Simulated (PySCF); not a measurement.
Substituent effects on chemical shifts

Parent skeleton `[CH:1]1=[CH:2][CH2:3]1`; one hydrogen on atom 3 is replaced by X. Hydrogens on one atom are averaged.

- PBE0-D3(BJ)/def2-SVP structure
- shielding tensors at PBE0/pcSseg-1 (GIAO)
- code: PySCF 2.14.0 with density-fitted response routines
- gas phase, one conformer, one averaged value for each set of equivalent atoms, non-relativistic Hamiltonian

Referencing at the same level of theory: TMS for $^{13}$C and $^{1}$H.

Parent (X = H): C1/C2 118.5, C3 5.8, H(C1)/H(C2) 7.29, H(C3) 1.16 ppm. Effects are Δδ = δ(X) − δ(H), positive for deshielding.

Task: Give Δδ (ppm) for X = F, B(OH)2, COOH.

Result: 
```csv
X,SMILES,C1/C2,C3,H(C1)/H(C2),H(C3)
F,FC1C=C1,+13.1,+57.2,+0.58,+3.67
B(OH)2,OB(O)C1C=C1,-0.7,-2.1,-0.11,-0.36
COOH,O=C(O)C1C=C1,-6.9,+11.5,-0.40,+1.10
```

Task: Which position responds most, and to which substituents?

Result: C3: from -2.1 ppm with B(OH)2 to +57.2 ppm with F.

Run times: 4 timed runs behind this (PBE0/pcSseg-1 NMR shielding; inputs of 7 to 11 atoms) took 2.5 to 12 s of wall time each, on one thread of Arm Neoverse V1 (where recorded). Some hosts were shared with other jobs, which can slow a run.
